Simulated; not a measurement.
The input, for the program:

```yaml
crystal:
  periodic: [false, false, false]
  atoms:
    - {symbol: Si, position_ang: [0.000000, 0.000000, 0.137036]}
    - {symbol: P, position_ang: [0.000000, 0.000000, -1.595425]}
    - {symbol: H, position_ang: [0.000000, 0.000000, 1.458389]}
basis:
  gaussian: {orbitals: 6-31G}
magnetization: {spin_polarized: false}
hamiltonian: {xc: {name: PBE0}}
correlation: {method: ccsdt, electrons: outside_noble_gas}
```

```sh
$ dft run in.yaml --threads 1 --pin off --events-out ev --progress --plain --max-ram 2393MiB
```

(1) Roughly how long does this take on 1 thread of Arm Neoverse V2, shared host, and how much host memory?

```
543 factors; integrals over basis functions are off by at most 3.8e-8 eV
mean field evaluation 1: about -17168.4101 eV, gradient 1.8e1 eV
mean field evaluation 2: about -17168.4112 eV, gradient 1.8e1 eV
mean field evaluation 4: about -17169.6290 eV, gradient 2.2e0 eV
mean field evaluation 8: about -17169.6511 eV, gradient 1.9e-2 eV
mean field -17169.65105245 eV, -630.9730381702 hartree, gradient 6.4e-6 eV, S^2 0.000000; 0 other end points of the search recorded, 0 dependent functions left out
10 core orbitals not correlated: weight in the atoms' cores, before any rotation towards them, 1.000 or more for the frozen orbitals, at most 0.000 for the correlated occupied ones
reference -17143.29342003 eV, -630.0044130446 hartree; 5, 5 occupied and 13, 13 virtual orbitals, 543 factors
second order -3.21466653 eV of doubles, -0.11582926 eV of singles
cycle   1  -3.34927223 eV  change   -2.9e-2 eV  update   8.3e-2
cycle   2  -3.53381604 eV  change   -1.8e-1 eV  update   3.9e-2
cycle   3  -3.67236270 eV  change   -1.4e-1 eV  update   1.8e-2
cycle   4  -3.67152703 eV  change    8.4e-4 eV  update   6.3e-3
cycle   5  -3.67280280 eV  change   -1.3e-3 eV  update   3.2e-3
cycle   6  -3.67428030 eV  change   -1.5e-3 eV  update   9.0e-4
cycle   7  -3.67423889 eV  change    4.1e-5 eV  update   2.9e-4
cycle   8  -3.67421359 eV  change    2.5e-5 eV  update   6.8e-5
cycle   9  -3.67420234 eV  change    1.1e-5 eV  update   2.6e-5
cycle  10  -3.67419291 eV  change    9.4e-6 eV  update   1.0e-5
cycle  11  -3.67419522 eV  change   -2.3e-6 eV  update   4.7e-6
cycle  12  -3.67419680 eV  change   -1.6e-6 eV  update   1.6e-6
cycle  13  -3.67419750 eV  change   -7.0e-7 eV  update   5.5e-7
Total energy: -17146.96761753 eV, -630.1394373121 hartree
```

Results:

(1) 0.87 s wall and 0.08 GiB.
